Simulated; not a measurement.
# How the smallest direct gap on the k points sampled of ZnGeN2 (Pna2₁, No. 33) moves with the method

No measured value is used here.

```csv
level (code),value (eV),cell (Å³/atom)
LDA,1.75,11.40
PBE,1.73,11.40
PBEsol,1.68,11.40
PBEsol+SOC,1.68,11.40
r²SCAN+SOC,2.12,11.40
r²SCAN+rVV10,2.30,11.27
dielectric-dependent PBEsol hybrid,?,11.40
PBE0,?,11.40
Hartree–Fock,?,11.40
```

**Question.** Fill in the missing entries.

**Answer.** 
- dielectric-dependent PBEsol hybrid, value (eV): 2.97
- PBE0, value (eV): 3.77
- Hartree–Fock, value (eV): 10.79

Computed values are for a static lattice. Levels without +SOC have no spin–orbit coupling; where heavier elements are present it shifts gaps, mostly down, and can invert bands.  Values are at the measured cell and atom positions; r²SCAN+rVV10 at the level's own equilibrium cell with relaxed atom positions, so its gap differs from r²SCAN+SOC partly through the structure. Cutoffs and k meshes differ between the levels. The program's density-functional and Hartree–Fock values are scalar-relativistic unless marked +SOC, with PAW data made under PBE.
